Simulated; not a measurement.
Problem. Name a neutral molecule of C, Cl, O and H with HOMO–LUMO gap (ωB97M-V/def2-TZVPP) between 11.15 and 11.45 eV and HOMO–LUMO gap (PBE/def2-TZVPP) between 4.70 and 5.00 eV (PBE0-D4/def2-TZVP geometry).

Solution. `C/C(Cl)=C/CO` (11.27 eV, 4.81 eV); `OC/C=C/Cl` (11.35 eV, 4.82 eV); `C/C(O)=C/Cl` (11.42 eV, 4.98 eV). Other molecules can fit too; these were computed, each in one conformer that needn't be the lowest.

Wall-clock time of a run on species here: PBE0-D4/def2-TZVP vibrational analysis, 89 s. It ran on 4 threads of Intel Xeon 6975P-C. Shared host; development build.
